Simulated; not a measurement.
The input, for the program:

```yaml
crystal:
  periodic: [false, false, false]
  atoms:
    - {symbol: Sn, position_ang: [0.000000, 0.000000, 0.000000]}
    - {symbol: H, position_ang: [0.000000, 0.000000, 4.961000]}
basis:
  gaussian: {orbitals: def2-TZVPP}
total_charge: 1
magnetization: {spin_polarized: true, initial_magnetization: 2}
correlation: {method: ccsd_t, electrons: outside_noble_gas}
```

```sh
$ dft run in.yaml --threads 1 --pin off --events-out ev --progress --plain --max-ram 2393MiB
```

Log:

```
547 factors; integrals over basis functions are off by at most 6.6e-4 eV
mean field evaluation 1: about -5811.7162 eV, gradient 5.5e0 eV
mean field evaluation 2: about -5811.7177 eV, gradient 5.5e0 eV
mean field evaluation 4: about -5812.0168 eV, gradient 7.6e-1 eV
mean field evaluation 8: about -5812.0230 eV, gradient 1.5e-4 eV
mean field evaluation 16: about -5812.0231 eV, gradient 3.6e-2 eV
mean field evaluation 32: about -5812.0267 eV, gradient 3.7e-3 eV
mean field evaluation 64: about -5812.0258 eV, gradient 2.5e-1 eV
mean field evaluation 96: about -5812.0254 eV, gradient 2.4e-2 eV
mean field evaluation 128: about -5812.0267 eV, gradient 1.4e-1 eV
mean field evaluation 160: about -5812.0249 eV, gradient 8.2e-1 eV
mean field -5812.02675006 eV, -213.5880435317 hartree, gradient 2.6e-6 eV, S^2 2.010520; 10 other end points of the search recorded, 0 dependent functions left out
determinant -5812.02675006 eV, -213.5880435317 hartree, with singles and doubles -5813.25829697 eV, -213.6333020456 hartree
determinant -5812.02302374 eV, -213.5879065917 hartree, with singles and doubles -5813.25492068 eV, -213.6331779692 hartree
determinant -5812.02675006 eV, -213.5880435317 hartree, with singles and doubles -5813.22527343 eV, -213.6320884529 hartree
determinant -5812.02302374 eV, -213.5879065917 hartree, with singles and doubles -5813.22201135 eV, -213.6319685739 hartree
9 core orbitals not correlated: weight in the atoms' cores, before any rotation towards them, 1.000 or more for the frozen orbitals, at most 0.000 for the correlated occupied ones
reference -5812.02675006 eV, -213.5880435317 hartree; 3, 1 occupied and 52, 54 virtual orbitals, 547 factors
second order -0.87779869 eV of doubles, -0.00000000 eV of singles
cycle   1  -1.19852304 eV  change    3.3e-7 eV  update   1.6e-6
perturbative correction -0.01782982 eV, -0.0006552338 hartree
Total energy: -5813.24310292 eV, -213.6327436747 hartree
```

Ran on 1 thread of Arm Neoverse V1, shared host: 5.5 s wall, 0.19 GiB peak host memory.
